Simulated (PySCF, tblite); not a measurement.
# C₂H₆O₂: changes of charge, electronic excitations, part 3 of 3

tblite 0.8.0 and PySCF 2.14.0. Atoms count from 0.

### 19 Single point (C₂H₆O₂): HSE06/def2-SV(P)

Geometry: PBE0-D3(BJ)/def2-SVP.

What the job is given:

```
{"job": {"kind": "sp", "xc": "HSE06", "basis": "def2-SV(P)", "grid": 2}, "charge": 0, "multiplicity": 1}
O      1.474971     0.164071    -0.800014
C      0.635397     0.565500     0.239139
C     -0.457496    -0.460925     0.465952
O     -1.114953    -0.743852    -0.750130
H      0.890250    -0.250425    -1.450136
H      0.165972     1.554163     0.032156
H      1.238192     0.689502     1.154472
H     -1.158633    -0.127409     1.254605
H     -0.007883    -1.410275     0.796176
H     -1.659102     0.017635    -0.980134
```

Standard output:

```text
coarse grid: 8064 points
cycle   1  E = -229.6508620202  dE =  4.436e-01  |g| = 8.041e-01  |ddm| = 2.911e+00
cycle   2  E = -229.5101577040  dE =  1.407e-01  |g| = 1.179e+00  |ddm| = 1.830e+00
cycle   3  E = -229.7718301699  dE = -2.617e-01  |g| = 7.481e-02  |ddm| = 1.230e+00
cycle   4  E = -229.7728645909  dE = -1.034e-03  |g| = 3.057e-02  |ddm| = 9.646e-02
cycle   5  E = -229.7730948875  dE = -2.303e-04  |g| = 6.336e-03  |ddm| = 3.524e-02
cycle   6  E = -229.7731044372  dE = -9.550e-06  |g| = 6.360e-04  |ddm| = 6.818e-03
final grid: 77064 points
cycle   7  E = -229.8144253101  dE = -2.177e-05  |g| = 3.756e-03  |ddm| = 1.658e-02
cycle   8  E = -229.8144235429  dE =  1.767e-06  |g| = 4.485e-03  |ddm| = 8.347e-03
cycle   9  E = -229.8144289119  dE = -5.369e-06  |g| = 3.639e-04  |ddm| = 4.266e-03
cycle  10  E = -229.8144289685  dE = -5.658e-08  |g| = 1.488e-04  |ddm| = 4.027e-04
cycle  11  E = -229.8144289725  dE = -4.069e-09  |g| = 1.224e-05  |ddm| = 1.336e-04
converged SCF energy = -229.8144289725
```

Run time: 2.6 s. Hardware: 1 thread of Arm Neoverse V2, shared host; peak memory 0.4 GiB.

### 20 Single point (C2H6O2+ (doublet)): HSE06/def2-SV(P)

Geometry: PBE0-D3(BJ)/def2-SVP, that of another charge or spin state.

The job, as its differences from that of step 19:

```diff
@@ -1,2 +1,2 @@
-{"job": {"kind": "sp", "xc": "HSE06", "basis": "def2-SV(P)", "grid": 2}, "charge": 0, "multiplicity": 1}
+{"job": {"kind": "sp", "xc": "HSE06", "basis": "def2-SV(P)", "grid": 2}, "charge": 1, "multiplicity": 2}
 O      1.474971     0.164071    -0.800014
```

Standard output:

```text
final grid: 77064 points
cycle   1  E = -229.1093195629  dE =  2.698e-01  |g| = 8.627e-01  |ddm| = 1.118e+00
cycle   2  E = -225.9539022637  dE =  3.155e+00  |g| = 2.378e+00  |ddm| = 3.477e+00
cycle   3  E = -229.4167880360  dE = -3.463e+00  |g| = 1.533e-01  |ddm| = 3.280e+00
cycle   4  E = -229.3739034157  dE =  4.288e-02  |g| = 3.966e-01  |ddm| = 7.064e-01
cycle   5  E = -229.4223329878  dE = -4.843e-02  |g| = 2.234e-01  |ddm| = 1.738e-01
cycle   6  E = -229.4396300179  dE = -1.730e-02  |g| = 1.120e-01  |ddm| = 1.206e-01
cycle   7  E = -229.4452691358  dE = -5.639e-03  |g| = 7.372e-03  |ddm| = 9.992e-02
cycle   8  E = -229.4452861452  dE = -1.701e-05  |g| = 5.409e-03  |ddm| = 1.210e-02
cycle   9  E = -229.4452919514  dE = -5.806e-06  |g| = 4.877e-03  |ddm| = 9.615e-03
cycle  10  E = -229.4453028313  dE = -1.088e-05  |g| = 4.354e-04  |ddm| = 5.043e-03
cycle  11  E = -229.4453031868  dE = -3.555e-07  |g| = 3.220e-04  |ddm| = 1.116e-03
cycle  12  E = -229.4453032614  dE = -7.461e-08  |g| = 5.129e-05  |ddm| = 6.050e-04
cycle  13  E = -229.4453032650  dE = -3.595e-09  |g| = 3.194e-05  |ddm| = 1.563e-04
converged SCF energy = -229.4453032650
```

It took 6.3 s on 1 thread of Arm Neoverse V2, shared host; peak memory 0.41 GiB.

### 21 Single point (C2H6O2): HSE06/def2-SV(P)

Geometry: PBE0-D3(BJ)/def2-SVP, that of another charge or spin state.

What the job is given:

```
{"job": {"kind": "sp", "xc": "HSE06", "basis": "def2-SV(P)", "grid": 2}, "charge": 0, "multiplicity": 1}
O      1.551819     0.062195    -0.804698
C      0.741356     0.593508     0.086909
C     -0.552070    -0.574350     0.497895
O     -1.349431    -0.739821    -0.542330
H      1.293829     0.247871    -1.724223
H      0.157120     1.475241    -0.220685
H      1.210803     0.651656     1.080597
H     -0.979061    -0.088115     1.389757
H      0.074373    -1.458441     0.681564
H     -2.135646    -0.167822    -0.518182
```

Standard output:

```text
coarse grid: 8064 points
cycle   1  E = -229.6063056032  dE =  4.889e-01  |g| = 8.066e-01  |ddm| = 2.945e+00
cycle   2  E = -229.4734360312  dE =  1.329e-01  |g| = 1.166e+00  |ddm| = 1.941e+00
cycle   3  E = -229.7287075026  dE = -2.553e-01  |g| = 7.193e-02  |ddm| = 1.319e+00
cycle   4  E = -229.7296363223  dE = -9.288e-04  |g| = 2.855e-02  |ddm| = 8.620e-02
cycle   5  E = -229.7298325258  dE = -1.962e-04  |g| = 6.066e-03  |ddm| = 3.446e-02
cycle   6  E = -229.7298405395  dE = -8.014e-06  |g| = 1.222e-03  |ddm| = 7.313e-03
final grid: 77064 points
cycle   7  E = -229.7709207777  dE = -1.981e-05  |g| = 3.835e-03  |ddm| = 1.530e-02
cycle   8  E = -229.7709191830  dE =  1.595e-06  |g| = 4.727e-03  |ddm| = 1.010e-02
cycle   9  E = -229.7709243247  dE = -5.142e-06  |g| = 5.186e-04  |ddm| = 5.303e-03
cycle  10  E = -229.7709243831  dE = -5.844e-08  |g| = 1.364e-04  |ddm| = 6.641e-04
cycle  11  E = -229.7709243874  dE = -4.282e-09  |g| = 1.865e-05  |ddm| = 1.563e-04
converged SCF energy = -229.7709243874
```

Wall time 2.6 s (1 thread of Arm Neoverse V2, shared host); peak memory 0.41 GiB.

### 22 Single point (C2H6O2+ (doublet), C=[OH+].[CH2]O): HSE06/def2-SV(P)

Geometry: PBE0-D3(BJ)/def2-SVP.

The job, as its differences from that of step 21:

```diff
@@ -1,2 +1,2 @@
-{"job": {"kind": "sp", "xc": "HSE06", "basis": "def2-SV(P)", "grid": 2}, "charge": 0, "multiplicity": 1}
+{"job": {"kind": "sp", "xc": "HSE06", "basis": "def2-SV(P)", "grid": 2}, "charge": 1, "multiplicity": 2}
 O      1.551819     0.062195    -0.804698
```

Standard output:

```text
final grid: 77064 points
cycle   1  E = -229.4354699373  dE = -1.589e-03  |g| = 2.870e-01  |ddm| = 5.955e-01
cycle   2  E = -229.4275806671  dE =  7.889e-03  |g| = 3.233e-01  |ddm| = 5.261e-01
cycle   3  E = -229.4719363831  dE = -4.436e-02  |g| = 4.010e-02  |ddm| = 2.878e-01
cycle   4  E = -229.4726054846  dE = -6.691e-04  |g| = 4.369e-03  |ddm| = 3.088e-02
cycle   5  E = -229.4726086727  dE = -3.188e-06  |g| = 3.673e-03  |ddm| = 5.667e-03
cycle   6  E = -229.4726140112  dE = -5.338e-06  |g| = 1.126e-03  |ddm| = 3.581e-03
cycle   7  E = -229.4726145248  dE = -5.136e-07  |g| = 2.187e-04  |ddm| = 1.151e-03
cycle   8  E = -229.4726145870  dE = -6.221e-08  |g| = 5.225e-05  |ddm| = 3.980e-04
cycle   9  E = -229.4726145772  dE =  9.829e-09  |g| = 3.089e-05  |ddm| = 8.431e-05
converged SCF energy = -229.4726145772
```

It took 4.5 s on 1 thread of Arm Neoverse V2, shared host; peak memory 0.41 GiB.

### 23 Single point (C2H6O2): HSE06/def2-SV(P) in N,N-dimethylformamide

Geometry: PBE0-D3(BJ)/def2-SVP.

What the job is given:

```
{"job": {"kind": "sp", "xc": "HSE06", "basis": "def2-SV(P)", "grid": 2, "solvent": "N,N-dimethylformamide"}, "charge": 0, "multiplicity": 1}
O      1.474971     0.164071    -0.800014
C      0.635397     0.565500     0.239139
C     -0.457496    -0.460925     0.465952
O     -1.114953    -0.743852    -0.750130
H      0.890250    -0.250425    -1.450136
H      0.165972     1.554163     0.032156
H      1.238192     0.689502     1.154472
H     -1.158633    -0.127409     1.254605
H     -0.007883    -1.410275     0.796176
H     -1.659102     0.017635    -0.980134
```

Standard output:

```text
final grid: 77064 points
cycle   1  E = -229.8256003311  dE = -9.093e-04  |g| = 3.273e-02  |ddm| = 1.843e-01
cycle   2  E = -229.8254418668  dE =  1.585e-04  |g| = 4.481e-02  |ddm| = 5.990e-02
cycle   3  E = -229.8258048757  dE = -3.630e-04  |g| = 2.977e-03  |ddm| = 3.409e-02
cycle   4  E = -229.8258066366  dE = -1.761e-06  |g| = 7.522e-04  |ddm| = 3.392e-03
cycle   5  E = -229.8258067628  dE = -1.261e-07  |g| = 1.961e-04  |ddm| = 8.358e-04
cycle   6  E = -229.8258067711  dE = -8.353e-09  |g| = 6.969e-05  |ddm| = 2.541e-04
converged SCF energy = -229.8258067711
```

Run time: 1.8 s. Hardware: 1 thread of Arm Neoverse V2, shared host; peak memory 0.48 GiB.

### 24 Single point (C2H6O2+ (doublet), C=[OH+].[CH2]O): HSE06/def2-SV(P) in N,N-dimethylformamide

Geometry: PBE0-D3(BJ)/def2-SVP.

What the job is given:

```
{"job": {"kind": "sp", "xc": "HSE06", "basis": "def2-SV(P)", "grid": 2, "solvent": "N,N-dimethylformamide"}, "charge": 1, "multiplicity": 2}
O      1.551819     0.062195    -0.804698
C      0.741356     0.593508     0.086909
C     -0.552070    -0.574350     0.497895
O     -1.349431    -0.739821    -0.542330
H      1.293829     0.247871    -1.724223
H      0.157120     1.475241    -0.220685
H      1.210803     0.651656     1.080597
H     -0.979061    -0.088115     1.389757
H      0.074373    -1.458441     0.681564
H     -2.135646    -0.167822    -0.518182
```

Standard output:

```text
final grid: 77064 points
cycle   1  E = -229.5796193107  dE = -8.506e-04  |g| = 3.099e-02  |ddm| = 1.093e-01
cycle   2  E = -229.5789344613  dE =  6.848e-04  |g| = 5.231e-02  |ddm| = 5.650e-02
cycle   3  E = -229.5799929658  dE = -1.059e-03  |g| = 3.608e-03  |ddm| = 3.654e-02
cycle   4  E = -229.5799964050  dE = -3.439e-06  |g| = 1.946e-03  |ddm| = 3.606e-03
cycle   5  E = -229.5799979579  dE = -1.553e-06  |g| = 5.652e-04  |ddm| = 1.787e-03
cycle   6  E = -229.5799981226  dE = -1.646e-07  |g| = 1.742e-04  |ddm| = 6.791e-04
cycle   7  E = -229.5799981341  dE = -1.151e-08  |g| = 7.917e-05  |ddm| = 2.304e-04
cycle   8  E = -229.5799981380  dE = -3.956e-09  |g| = 1.686e-05  |ddm| = 1.229e-04
converged SCF energy = -229.5799981380
```

Run time: 3.6 s. Hardware: 1 thread of Arm Neoverse V2, shared host; peak memory 0.48 GiB.

### 25 Changes of charge: HSE06/def2-SV(P)

This step combines the energies above: geometries from PBE0-D3(BJ)/def2-SVP, zero-point and thermal terms from PBE0-D3(BJ)/def2-SVP.

What the job is given:

```
{"job": {"kind": "rx", "dirs": [1], "geom": {"xc": "PBE0", "basis": "def2-SVP", "d3": "d3bj", "grid": 1}, "hess": 1, "level": {"xc": "HSE06", "basis": "def2-SV(P)", "solvents": ["N,N-dimethylformamide"]}}, "charge": 0, "multiplicity": 1}
O      1.474971     0.164071    -0.800014
C      0.635397     0.565500     0.239139
C     -0.457496    -0.460925     0.465952
O     -1.114953    -0.743852    -0.750130
H      0.890250    -0.250425    -1.450136
H      0.165972     1.554163     0.032156
H      1.238192     0.689502     1.154472
H     -1.158633    -0.127409     1.254605
H     -0.007883    -1.410275     0.796176
H     -1.659102     0.017635    -0.980134
```

Output (the driver's rows laid out field by field):

```text
ionisation and electron attachment, HSE06/def2-SV(P) // PBE0-D3(BJ)/def2-SVP

row 1
  change                  oxidation
  charge                  1
  multiplicity            2
  vertical_ev             10.0444
  vertical_s2             0.754
  formula                 C2H6O2
  smiles                  C=[OH+].[CH2]O
  kept                    no
  pieces                  2
  point_group             C1
  adiabatic_electronic_ev 9.3012
  adiabatic_ev            9.2524
  free_energy_ev          9.2229
  s2                      0.754
  bonds_moved             1 2 1.516 1.79; 2 3 1.411 1.321; 0 1 1.395 1.317; 1 5 1.114 1.102
  spin_on                 0 O 0.278; 3 O 0.264; 2 C 0.209; 1 C 0.198
  charge_moved            0 O 0.233; 3 O 0.208; 5 H 0.085
  vertical_back_ev        8.1174
  relaxation_parent_ev    1.1838
  relaxation_ion_ev       0.7432
  reorganisation_ev       1.927
  solution                solvent N,N-dimethylformamide, absolute_potential_v 6.6105, solvation_parent_kj -29.87, solvation_ion_kj -281.94
```

It took 21 s on 1 thread of Arm Neoverse V2, shared host; peak memory 0.48 GiB.

Energy taken up on oxidation, or given off on reduction (eV; adiabatic with zero-point energy):

| change | product | vertical | adiabatic | free energy | reorganisation | ⟨S²⟩ |
| --- | --- | --- | --- | --- | --- | --- |
| oxidation (multiplicity 2) | C2H6O2 (held by a long bond, 1.79 Å) | 10.04 | 9.25 | 9.22 | 1.93 | 0.75 |

On oxidation to multiplicity 2 charge changes most on O0 (+0.23 e), O3 (+0.21 e), H5 (+0.09 e); the spin sits on O0 (0.28), O3 (0.26), C2 (0.21); the bond C1–C2 goes from 1.516 to 1.790 Å; the absolute potential is 6.61 V in N,N-dimethylformamide.

### 26 What came out

This closing draws on all 3 parts.

| quantity | value |
| --- | --- |
| strongest single infrared mode (GFN2-xTB) | 402 cm⁻¹, 201 km/mol |
| zero-point energy (GFN2-xTB) | 51.5 kcal/mol |
| point group | C1 |
| rotational constants (main isotopes) | 15.02, 5.87, 4.78 GHz |
| ionisation energy (wB97X-D3(BJ)/ma-def2-TZVP) | vertical 10.49 eV, adiabatic 9.57 eV |
| lowest singlet (B3LYP/def2-SVPD) | 6.53 eV (190 nm), f = 0.006 |
| brightest single state of those computed | state 4, 7.82 eV, f = 0.049 |
| ionisation energy (HSE06/def2-SV(P)) | vertical 10.04 eV, adiabatic 9.25 eV |

What this shows: All 24 modes are real, so the xTB geometry is a minimum. The strongest single mode, at 402 cm⁻¹, moves mainly H4. GFN2-xTB is a fitted tight-binding method: band positions and strengths are rough. Its intensities can rank the bands wrongly. Over 4 steps the energy fell by 0.034 eV; of the close pairs, C1–C2 changed most, 1.531 to 1.516 Å (PBE0/def2-SVP). At wB97X-D3(BJ)/ma-def2-TZVP, relaxation with the zero-point term after oxidation moves the energy taken up from 10.49 eV (vertical) to 9.57 eV (adiabatic, with zero-point energy). The first singlet state (HOMO→LUMO 0.96) lies at 6.53 eV and is weak; of the 6 states computed, the strongest absorption comes from state 4 at 7.82 eV (the last state computed is bright too, and its partners may lie past the list). States above −ε(HOMO) lie where TDDFT describes them poorly and they hang on the basis; the brightest is among them.
